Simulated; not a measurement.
Results of LDA (plane waves, PAW) for hcp Tc.

Settings: plane-wave cutoff 520 eV, 16×16×10 k mesh (along the axes of the cell as run), Fermi–Dirac smearing 0.1 eV, perturbation theory, force constants from a 4×4×2 q mesh, no spin polarisation, scalar-relativistic PAW data made under PBE.

Quasi-harmonic results against temperature at zero pressure (zero-point motion included, B isothermal):

| T (K) | a (Å) | c (Å) | α along a (10⁻⁶/K) | α along c (10⁻⁶/K) | B (GPa) | C_P (J/K per mol of atoms) |
|---|---|---|---|---|---|---|
| 0 | 2.7119 | 4.3367 | 0.00 | 0.00 | 339.2 | 0.00 |
| 100 | 2.7123 | 4.3380 | 3.67 | 6.82 | 336.8 | 15.96 |
| 300 | 2.7152 | 4.3459 | 6.14 | 10.40 | 326.3 | 24.68 |
| 500 | 2.7187 | 4.3556 | 6.62 | 11.70 | 315.2 | 26.45 |
| 700 | 2.7224 | 4.3663 | 6.87 | 13.07 | 303.7 | 27.70 |
| 900 | 2.7261 | 4.3785 | 6.98 | 14.81 | 291.9 | 28.91 |
| 1000 | 2.7280 | 4.3852 | 6.96 | 15.91 | 285.8 | 29.55 |

The crystal is taken as a harmonic solid at every temperature: melting, phase changes and anharmonicity beyond the change of volume are not seen.
